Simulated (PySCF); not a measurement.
# N2H (dinitrogen monohydride): levels of theory compared

Aim: a comparison of 5 runs (UHF/STO-3G, UB3LYP/6-31G*, U-revPBE/def2-TZVPPD, UB2PLYP/def2-TZVPPD, UPBE0/def2-TZVPPD) of N2H (dinitrogen monohydride). The job is set up through a Python script.

The results are computed with PySCF 2.14.0.

1 further run of the same task is left out (set aside as unsound or not needed). Runs told in other sessions of the task aren't counted.

## (1) The molecule

The species is N2H (3 atoms), meant as a doublet with charge 0. SMILES: `[N]=N`. The coordinates come from a GFN2-xTB relaxation.

Bond lengths: N1–N2 1.164 Å, N2–H3 1.037 Å. Angles: N1–N2–H3 124.8°.

## (2) The energy at UHF/STO-3G (run 1)

The input, calc.py:

```python
from pyscf import gto

mol = gto.M(
    atom='''
N      0.715210    -0.640440     0.325220
N     -0.243160    -0.185380    -0.152740
H     -0.472040     0.825820    -0.172480
''',
    verbose=3,
    basis='sto-3g',
    max_memory=1860,
    spin=1,
)

mf = mol.UHF()
mf.conv_tol = 1e-10
mf.kernel()
if not mf.converged:
    mf = mf.newton().run(mf.mo_coeff, mf.mo_occ)

e_final = mf.e_tot
print('E(%s) = %.9f' % ('HF', e_final))
```

On the command line:

```
$ OMP_NUM_THREADS=1 python calc.py
```

Output:

```text
converged SCF energy = -107.982355178416  <S^2> = 0.90708905  2S+1 = 2.1513615
E(HF) = -107.982355178
```

It took 1.1 s on 1 thread of AMD EPYC 7R43 (Zen 3), shared host; peak memory 0.11 GiB.

## (3) The energy at UB3LYP/6-31G(d) (spherical functions) (run 2)

The input, input.py:

```python
from pyscf import gto, dft

mol = gto.Mole()
mol.atom = '''
N      1.351551    -1.210256     0.614577
N     -0.459506    -0.350317    -0.288637
H     -0.892026     1.560574    -0.325940
'''
mol.verbose = 3
mol.spin = 1
mol.basis = '6-31g*'
mol.unit = 'bohr'
mol.max_memory = 1860
mol.build()

mf = dft.UKS(mol)
mf.xc = 'b3lyp'
mf.grids.level = 5
mf.conv_tol = 1e-10
mf.kernel()
if not mf.converged:
    mf = mf.newton().run(mf.mo_coeff, mf.mo_occ)

e_tot = mf.e_tot
print(f'total energy: {e_tot:.8f} hartree')
```

On the command line:

```
$ OMP_NUM_THREADS=1 python input.py
```

Output:

```text
WARN: HOMO -0.136425150168642 >= LUMO -0.13642515016864

converged SCF energy = -110.024343462239  <S^2> = 0.75392814  2S+1 = 2.0039243
total energy: -110.02434346 hartree
```

Run time: 5.7 s. Hardware: 1 thread of AMD EPYC 7R43 (Zen 3), shared host; peak memory 0.21 GiB.

Run 3 isn't shown in full; the table further down has it.

## (4) The energy at UB2PLYP/def2-TZVPPD (run 4)

The input, input.py:

```python
from pyscf import gto, dft, mp

system = gto.M(
    atom=[
    ('N', (0.715210, -0.640440, 0.325220)),
    ('N', (-0.243160, -0.185380, -0.152740)),
    ('H', (-0.472040, 0.825820, -0.172480)),
],
    charge=0,
    max_memory=1860,
    verbose=3,
    spin=1,
    basis='def2-tzvppd',
)

ks = dft.UKS(system)
ks.xc = '0.53*HF + 0.47*B88, 0.73*LYP'
ks.grids.level = 5
ks.conv_tol = 1e-10
ks.kernel()
if not ks.converged:
    ks = ks.newton().run(ks.mo_coeff, ks.mo_occ)

pt = mp.MP2(ks, frozen=2).run()
e_final = ks.e_tot + 0.27 * pt.e_corr
print('PT2 part  %.8f' % (0.27 * pt.e_corr))
print('Final energy', e_final)
```

On the command line:

```
$ OMP_NUM_THREADS=1 python input.py
```

Output:

```text
converged SCF energy = -109.873702526261  <S^2> = 0.76139792  2S+1 = 2.0113656
E(UMP2) = -110.334929119843  E_corr = -0.461226593582072
E(SCS-UMP2) = -110.324806904751  E_corr = -0.451104378489527
PT2 part  -0.12453118
Final energy -109.99823370652855
```

Wall time 14 s (1 thread of AMD EPYC 7R43 (Zen 3), shared host); peak memory 0.44 GiB.

## (5) A single-point energy at UPBE0/def2-TZVPPD (run 5)

The input, input.py:

```python
from pyscf import gto, dft

mol = gto.M(
    atom='''
N      1.351551    -1.210256     0.614577
N     -0.459506    -0.350317    -0.288637
H     -0.892026     1.560574    -0.325940
''',
    max_memory=1860,
    unit='bohr',
    verbose=4,
    charge=0,
    spin=1,
    basis='def2-tzvppd',
)

calc0 = dft.UKS(mol, xc='pbe0')
calc0.grids.level = 5
calc0.conv_tol = 1e-10
calc0.kernel()
if not calc0.converged:
    calc0 = calc0.newton().run(calc0.mo_coeff, calc0.mo_occ)

e_final = calc0.e_tot
print('Final energy', e_final)
```

On the command line:

```
$ OMP_NUM_THREADS=1 python input.py
```

Output:

```text
PySCF version 2.14.0

[INPUT] num. atoms = 3
[INPUT] num. electrons = 15
[INPUT] charge = 0
[INPUT] spin (= nelec alpha-beta = 2S) = 1
[INPUT] symmetry False subgroup None
[INPUT] Mole.unit = bohr
[INPUT] Symbol           X                Y                Z      unit          X                Y                Z       unit  Magmom
[INPUT]  1 N      0.715209988596  -0.640439894579   0.325220142756 AA    1.351551000000  -1.210256000000   0.614577000000 Bohr   0.0
[INPUT]  2 N     -0.243160103481  -0.185379772998  -0.152740122628 AA   -0.459506000000  -0.350317000000  -0.288637000000 Bohr   0.0
[INPUT]  3 H     -0.472039830748   0.825820196754  -0.172480020127 AA   -0.892026000000   1.560574000000  -0.325940000000 Bohr   0.0

nuclear repulsion = 27.7543659507833
number of shells = 33
number of NR pGTOs = 123
number of NR cGTOs = 91
basis = def2-tzvppd
ecp = {}

[... 86 lines left out ...]
converged SCF energy = -109.951363243906  <S^2> = 0.75559981  2S+1 = 2.005592
Final energy -109.95136324390602
```

Run time: 14 s. Hardware: 1 thread of AMD EPYC 7R43 (Zen 3), shared host; peak memory 0.44 GiB.

## (6) Overview of the runs

```csv
run,level,integration grid,frozen core orbitals,energy (Eh),dipole moment (D),HOMO energy (eV),LUMO energy (eV),wall time
1,UHF/STO-3G,–,–,-107.982355,1.92,-8.19,7.66,1.1 s
2,UB3LYP/6-31G* (spherical functions),5,–,-110.024343,2.02,-5.49,-1.46,5.7 s
3,U-revPBE/def2-TZVPPD,5,–,-110.055130,1.89,-4.48,-2.76,11 s
4,UB2PLYP/def2-TZVPPD,5,2,-109.998234,2.03,-7.73,0.23,14 s
5,UPBE0/def2-TZVPPD,5,–,-109.951363,2.00,-6.10,-1.46,14 s
```

## (7) Results

```
                                 quantity          value
                      run 5: total energy  -109.95136 Eh
                     run 5: dipole moment         2.00 D
run 5: HOMO energy (highest over α and β)       -6.10 eV
 run 5: LUMO energy (lowest over α and β)       -1.46 eV
                              run 5: ⟨S²⟩          0.756
```

**Reading.** The dipole moment (its size) runs from 1.89 D (U-revPBE/def2-TZVPPD) to 2.03 D (UB2PLYP/def2-TZVPPD). A double hybrid's value is that of its SCF part. Totals of different functionals can't be ranked against each other. In run 1 the basis is minimal, so the values are rough. Spin contamination of the reference: run 1 ⟨S²⟩ = 0.91. All runs together took 46 s, the longest 14 s.
